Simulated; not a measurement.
hcp Co was calculated with RPBE (plane waves, PAW).

Settings: plane-wave cutoff 520 eV, 24×24×14 k mesh (along the axes of the cell as run), Fermi–Dirac smearing 0.05 eV, spin-polarised with parallel moments, scalar-relativistic PAW data made under PBE.

Properties against volume (c/a is 1.617 at the smallest volume and rises slightly as the cell expands):

Shape and atoms are relaxed at each volume.

```csv
V (Å³/atom),P (GPa),moment (μB per cell of 2 atoms)
10.718,8.88,3.24
10.941,4.19,3.26
11.164,0.01,3.28
11.388,-3.73,3.30
11.611,-7.04,3.32
```

Note: the bulk modulus comes from volumes at which shape and atoms were relaxed.

The program is a quantum-chemistry and plane-wave code.
